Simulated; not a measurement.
**HCl ··· CS₂**

The pair of HCl (SMILES Cl, atoms 1–2) and CS₂ (SMILES S=C=S, atoms 3–5), both closed shells, in one local arrangement (a lower one may exist), relaxed at PBE0-D4/def2-TZVP:

```
atom    x (Å)    y (Å)    z (Å)
 Cl1   0.2662   0.2284  -2.5087
  H2  -0.2623  -0.2862  -1.4564
  S3   1.0433   1.0756   1.7517
  C4   0.0006   0.0212   1.3254
  S5  -1.0479  -1.0390   0.8879
```

Basis: def2-TZVPPD, with def2-QZVPPD for the basis limit; cores frozen in the correlated methods. B3LYP uses VWN-RPA correlation. Extrapolation: Hartree–Fock as exp(−7.88 √X), correlation as X^−2.97. Interaction energies count from these two fragments, frozen as in the pair, with the counterpoise correction; negative means bound.

Problem. What is the interaction energy by CCSD(T) at an estimated basis limit (MP2 extrapolated from triple and quadruple zeta, plus CCSD(T) − MP2 in triple zeta)? (Judge from chemistry; the value comes from the calculation.)

Solution. The calculation gives: -1.75 kcal/mol. Hartree–Fock alone gives 0.96 kcal/mol at the basis limit, so without correlation the pair would not bind at this distance. It counts from the two fragments frozen as in the pair.

The same quantity by other methods in triple zeta, and each one's difference from that estimate:
```csv
method,E_int (kcal/mol),difference
PBE-D4,-2.29,-0.54
revPBE-D4,-2.04,-0.29
BLYP-D4,-2.00,-0.25
r2SCAN-D4,-1.80,-0.05
B97M-V,-1.69,0.06
PBE0-D4,-2.02,-0.27
B3LYP-D4,-1.95,-0.20
HSE06-D4,-2.02,-0.27
wB97X-V,-1.55,0.20
wB97M-V,-1.59,0.16
B2PLYP,-0.86,0.89
HF,1.00,2.75
MP2,-1.94,-0.19
CCSD,-0.89,0.86
CCSD(T),-1.30,0.45
```
Differences are method less estimate.

Problem. Which atoms make the shortest contact between the fragments?

Solution. H2 and S5, 2.58 Å apart.

Basis-set superposition shift (counterpoise-corrected less uncorrected): CCSD(T) 0.56; MP2 0.54; HF 0.06; PBE0-D4 0.08; wB97M-V 0.06 kcal/mol.

No T1 diagnostic of these runs exceeds 0.021.

For scale, one of the runs: CCSD(T)/def2-TZVPPD, 207 basis functions, launched by `dft run in.yaml --threads 4 --pin off --events-out ev --progress --plain --max-ram 9574MiB`. Hardware: 4 CPU threads of an Intel Xeon 6975P-C, shared host. Wall time 10 s; peak host memory 2.6 GiB.
